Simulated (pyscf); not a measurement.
PySCF, gas phase, ωB97X-D3(BJ)/def2-SVP geometries.

### Question
For O=Cr(=O)=O (SMILES [O]=[Cr](=[O])=[O]) + H₃C–OH (SMILES CO) → H₃C–O–Cr(=O)(=O)–OH (SMILES C[O][Cr](=[O])(=[O])[OH]), an addition across a multiple bond or ene-type step (singlet surface; H–O broken, Cr–O, H–O formed), PBE/def2-TZVP gives ΔE‡ = -20.9 kcal/mol and ΔE = -62.0 kcal/mol (zero: the separated reactants). In which direction and how far do B3LYP-D3(BJ)/def2-TZVP, PBE0-D3(BJ)/def2-TZVP, ωB97M-D3(BJ)/def2-TZVP move these?

### Answer
B3LYP-D3(BJ): ΔE‡ = -20.2 kcal/mol, ΔE = -64.7 kcal/mol; PBE0-D3(BJ): ΔE‡ = -21.3 kcal/mol, ΔE = -64.8 kcal/mol; ωB97M-D3(BJ): ΔE‡ = -17.4 kcal/mol, ΔE = -61.5 kcal/mol. PBE's barrier lies among them. Its reaction energy lies among theirs. On the reactant side the descent ends in an adduct with a Cr–O contact, 47.0 kcal/mol under the separated species and 27.8 kcal/mol under the saddle at ωB97X-D3(BJ)/def2-TZVP. At PBE, B3LYP-D3(BJ), PBE0-D3(BJ), ωB97M-D3(BJ) the saddle lies under the separated reactants, which points to a path from their complex (located at ωB97X-D3(BJ) alone). What is counted as formed (Cr–O) is already present as a longer contact in the reactant adduct; forming that adduct is a step of its own. One saddle was located; it need not be the lowest between these sides.
